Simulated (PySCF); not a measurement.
**Si2H6 (disilane) at 6 levels**

Aim: a comparison of 6 runs (HF/3-21G, B3LYP/6-31G*, CAM-B3LYP/aug-cc-pVDZ, PBE0/aug-cc-pVDZ, wB97M-V/aug-cc-pVDZ, wB97X/aug-cc-pVDZ) of Si2H6 (disilane). The job is set up through a Python script.

The calculation is run with PySCF 2.14.0.

1 further run of the same task is left out (set aside as unsound or not needed).

## 1. The molecule

Si2H6: 8 atoms, total charge 0, spin state singlet. SMILES: `[SiH3][SiH3]`. The shape is that of a PBE0-D4/def2-TZVP optimisation.

Bond lengths: Si1–Si2 2.338 Å, Si1–H3 1.488 Å, Si1–H4 1.488 Å, Si1–H5 1.488 Å, Si2–H6 1.488 Å, Si2–H7 1.488 Å, Si2–H8 1.488 Å. Some angles: Si1–Si2–H6 110.3°, Si1–Si2–H7 110.3°, Si1–Si2–H8 110.3°, Si2–Si1–H3 110.3°, Si2–Si1–H4 110.3°, Si2–Si1–H5 110.3°, H6–Si2–H7 108.7°, H6–Si2–H8 108.7°, H7–Si2–H8 108.7°, H3–Si1–H4 108.7°.

## 2. A single-point energy at HF/3-21G (run 1)

Contents of run.py:

```python
# [SiH3][SiH3]
from pyscf import gto

mol = gto.M(
    atom=[
    ('Si', (-0.340500, 0.490200, -1.004900)),
    ('Si', (0.363500, -0.504400, 0.991000)),
    ('H', (0.833900, 0.948200, -1.794900)),
    ('H', (-1.112900, -0.483900, -1.821900)),
    ('H', (-1.208000, 1.664100, -0.717900)),
    ('H', (1.139000, 0.468600, 1.806300)),
    ('H', (1.228100, -1.680500, 0.704000)),
    ('H', (-0.811000, -0.959200, 1.782600)),
],
    basis='3-21g',
    max_memory=1860,
    verbose=3,
)

calc0 = mol.RHF()
calc0.conv_tol = 1e-10
calc0.kernel()
if not calc0.converged:
    calc0 = calc0.newton().run(calc0.mo_coeff, calc0.mo_occ)

etot = calc0.e_tot
print('E(%s) = %.9f' % ('HF', etot))
```

Command:

```sh
$ OMP_NUM_THREADS=1 python run.py
```

Log:

```text
converged SCF energy = -578.240865860437
E(HF) = -578.240865860
```

Run time: 0.6 s. Hardware: 1 thread of Arm Neoverse V2, shared host; peak memory 0.12 GiB.

## 3. A single-point energy at B3LYP/6-31G(d) (spherical functions) (run 2)

Contents of job.py:

```python
from pyscf import gto, dft

molecule = gto.M(
    atom='''
Si    -0.340500     0.490200    -1.004900
Si     0.363500    -0.504400     0.991000
H      0.833900     0.948200    -1.794900
H     -1.112900    -0.483900    -1.821900
H     -1.208000     1.664100    -0.717900
H      1.139000     0.468600     1.806300
H      1.228100    -1.680500     0.704000
H     -0.811000    -0.959200     1.782600
''',
    max_memory=1860,
    verbose=3,
    basis='6-31g*',
)

calc0 = dft.RKS(molecule)
calc0.xc = 'b3lyp'
calc0.grids.level = 5
calc0.conv_tol = 1e-10
calc0.kernel()
if not calc0.converged:
    calc0 = calc0.newton().run(calc0.mo_coeff, calc0.mo_occ)

energy = calc0.e_tot
print('E(%s) = %.9f' % ('B3LYP', energy))
```

Command:

```sh
$ OMP_NUM_THREADS=1 python job.py
```

Log:

```text
converged SCF energy = -582.579135162487
E(B3LYP) = -582.579135162
```

Run time: 6 s. Hardware: 1 thread of Arm Neoverse V2, shared host; peak memory 0.28 GiB.

Runs 3 to 5 aren't shown in full; the table further down has their settings and results.

## 4. A single-point energy at wB97X/aug-cc-pVDZ (run 6)

Contents of mol.xyz:

```xyz
8

Si    -0.340500     0.490200    -1.004900
Si     0.363500    -0.504400     0.991000
H      0.833900     0.948200    -1.794900
H     -1.112900    -0.483900    -1.821900
H     -1.208000     1.664100    -0.717900
H      1.139000     0.468600     1.806300
H      1.228100    -1.680500     0.704000
H     -0.811000    -0.959200     1.782600
```

Contents of run.py:

```python
from pyscf import gto, dft

mol = gto.M(
    atom='mol.xyz',
    verbose=4,
    max_memory=1860,
    spin=0,
    basis='aug-cc-pvdz',
)

ks = dft.RKS(mol, xc='wb97x')
ks.conv_tol = 1e-10
ks.grids.level = 5
ks.kernel()
if not ks.converged:
    ks = ks.newton().run(ks.mo_coeff, ks.mo_occ)

energy = ks.e_tot
print(f'total energy: {energy:.8f} hartree')
```

Command:

```sh
$ OMP_NUM_THREADS=1 python run.py
```

Log:

```text
PySCF version 2.14.0

[... 71 lines left out ...]
converged SCF energy = -582.55659200311
total energy: -582.55659200 hartree
```

It took 25 s on 1 thread of Arm Neoverse V2, shared host; peak memory 0.56 GiB.

## 5. The series

```
run                               level  integration grid  nlc grid  energy (Eh)  dipole moment (D)  HOMO energy (eV)  LUMO energy (eV)  wall time
  1                            HF/3-21G                 –         –  -578.240866               0.00            -11.05              3.93      0.6 s
  2  B3LYP/6-31G* (spherical functions)                 5         –  -582.579135               0.00             -8.10              0.59        6 s
  3               CAM-B3LYP/aug-cc-pVDZ                 5         –  -582.568557               0.00             -9.67              0.34       25 s
  4                    PBE0/aug-cc-pVDZ                 5         –  -582.315741               0.00             -8.39             -0.10       15 s
  5                 wB97M-V/aug-cc-pVDZ                 5         1  -582.495895               0.00            -10.42              0.50       68 s
  6                   wB97X/aug-cc-pVDZ                 5         –  -582.556592               0.00            -10.67              1.18       25 s
```

## 6. Outcome

```
            quantity          value
 run 6: total energy  -582.55659 Eh
run 6: dipole moment         0.00 D
  run 6: HOMO energy      -10.67 eV
  run 6: LUMO energy        1.18 eV
run 6: HOMO–LUMO gap       11.85 eV
```

In words: The HOMO–LUMO gap runs from 8.29 eV (PBE0/aug-cc-pVDZ) to 14.98 eV (HF/3-21G). The two ends differ in method and basis. Totals of different functionals can't be ranked against each other. All runs together took 2.3 min, the longest 68 s.
